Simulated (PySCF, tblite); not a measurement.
**A complex of bromine monofluoride and 2 × hydrogen fluoride**

A gas-phase complex of bromine monofluoride and 2 × hydrogen fluoride; neutral, singlet. The structure comes from a short search (6 tight-binding starts) and was relaxed by PBE0-D3(BJ)/def2-SVPD; another way of binding may lie lower. Frequencies by PBE0-D3(BJ)/def2-SVPD show no clear imaginary mode.

Parts: 1 = bromine monofluoride (FBr), atoms 1–2; 2 = hydrogen fluoride (F), atoms 3–4; 3 = hydrogen fluoride (F), atoms 5–6.

```tsv
atom	part	x (Å)	y (Å)	z (Å)
Br1	1	0.425	-0.466	0.378
F2	1	-1.019	0.542	0.033
F3	2	1.573	0.985	-2.878
H4	2	0.701	1.309	-2.826
F5	3	-0.912	1.711	-2.351
H6	3	-1.042	1.340	-1.504
```

```tsv
contact	kind (by geometry)	distance (Å)	angle (°)
H4···F5	hydrogen bond	1.729	166
H6···F2	hydrogen bond	1.731	170
```

Interaction energies are complex less parts, with the parts frozen as they stand in it; counterpoise-corrected, in kcal/mol (PySCF).

(1) How strongly do the parts interact, level by level?

(2) What holds them together? Decompose the wB97M-D3(BJ)/def2-TZVPD energy: frozen parts, their antisymmetrised product, then relaxation.

(3) Are the pair energies additive?

The parts were also relaxed and run alone, at the levels used for the complex: shieldings by PBE0/pcSseg-2; core levels by delta-SCF with SCAN, pcX-2 on the ionised atom and pcseg-1 elsewhere, spin-free X2C.

Values alone: F3–H4 bond (Å): 0.920; shielding of H4 (ppm): 29.19; shielding of F5 (ppm): 410.9; shielding of H6 (ppm): 29.19; shielding of F2 (ppm): 807.7; F3 1s core level (eV): 694.12; F5 1s core level (eV): 694.12.

(4) What does binding change?

(5) What are the binding energy from relaxed parts (wB97M-D3(BJ)/def2-TZVPD), and ΔH and ΔG of association at 298.15 K and 1 atm?

Results:

(1) 
| level | interaction | superposition error removed |
| --- | --- | --- |
| wB97M-D3(BJ)/def2-TZVPD | -9.78 | -0.18 |
| PBE0-D3(BJ)/def2-TZVPD | -10.27 | -0.18 |
| RI-MP2/aug-cc-pVTZ | -8.87 | -1.67 |

(2) electrostatic -15.0, Pauli repulsion +16.2, orbital relaxation -9.7, dispersion correction -1.4 kcal/mol, which sum to the value before the counterpoise correction; the Pauli term holds the exchange-correlation of the frozen density too. Of the attraction, 57 % is electrostatic, 37 % is orbital relaxation, 5 % is dispersion correction.

(3) The pairs sum to -8.28 kcal/mol (1–2 -0.8, 1–3 -3.1, 2–3 -4.4); the rest of -1.50 is a many-body strengthening.

(4) 
```tsv
property	alone	in the complex	change
F3–H4 bond (Å)	0.920	0.932	+0.012
shielding of H4 (ppm)	29.19	25.76	-3.43
shielding of F5 (ppm)	410.9	399.4	-11.5
shielding of H6 (ppm)	29.19	26.08	-3.11
shielding of F2 (ppm)	807.7	828.1	+20.4
F3 1s core level (eV)	694.12	692.81	-1.31
F5 1s core level (eV)	694.12	694.16	+0.04
```

(5) -9.38 kcal/mol, -6.09 with zero-point energy; ΔH -7.2 and ΔG +8.0 kcal/mol, from harmonic vibrations by PBE0-D3(BJ)/def2-SVPD with low modes damped.

Shieldings and excitations lack spin-orbit coupling, which matters at and next to atoms heavier than Zn.

The 6 runs behind this took 5.5 min in all, one thread each of Arm Neoverse V1 on a shared host, launched as `OMP_NUM_THREADS=1 python cluster_run.py task.json out`.
